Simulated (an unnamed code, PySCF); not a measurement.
Molecule: trifluoromethane, CHF3, charge 0, multiplicity 1. 
Geometry from a B3LYP-D3(BJ)/def2-TZVP (unnamed code) optimisation:
SMILES: FC(F)F
```xyz
5

C      0.0005     0.0013     0.3394
H      0.0023     0.0053     1.4297
F      0.0060     1.2554    -0.1331
F      1.0843    -0.6338    -0.1277
F     -1.0909    -0.6231    -0.1243
```
Charge 0, spin multiplicity 1.

Wanted: atomisation energy (electronic, to ground-state atoms), in kJ/mol. Valence correlation only, unless marked. UHF or UKS for open shells. No spin-orbit coupling. No relativistic terms. The coupled-cluster limit lacks core correlation, which all-electron functionals hold. Basis-set limits of correlation are two-point, X^-3; Hartree-Fock from the larger set.

```json
[
 {"level": "BP86/def2-TZVPD", "program": "PySCF", "atomisation energy (kJ/mol)": "1991.5"},
 {"level": "TPSS/def2-TZVPD", "program": "PySCF", "atomisation energy (kJ/mol)": "1925.4"},
 {"level": "TPSS-D4/def2-TZVPD", "program": "PySCF + dftd4", "atomisation energy (kJ/mol)": "1931.7"},
 {"level": "r2SCAN-D4/def2-TZVPD", "program": "unnamed code + dftd4", "atomisation energy (kJ/mol)": "1928.9"},
 {"level": "r2SCAN0-D4/def2-TZVPD", "program": "unnamed code + dftd4", "atomisation energy (kJ/mol)": "1859.8"},
 {"level": "SCS-MP2/cc-pVDZ", "program": "unnamed code", "atomisation energy (kJ/mol)": "1775.9"},
 {"level": "CCSD/cc-pVQZ", "program": "unnamed code", "atomisation energy (kJ/mol)": "1852.8"},
 {"level": "CCSD(T)/CBS(cc-pVTZ,cc-pVQZ)", "program": "unnamed code", "atomisation energy (kJ/mol)": "(withheld)"}
]
```

### Question
Complete the blanks.

### Answer

- CCSD(T)/CBS(cc-pVTZ,cc-pVQZ), atomisation energy (kJ/mol): 1919.1
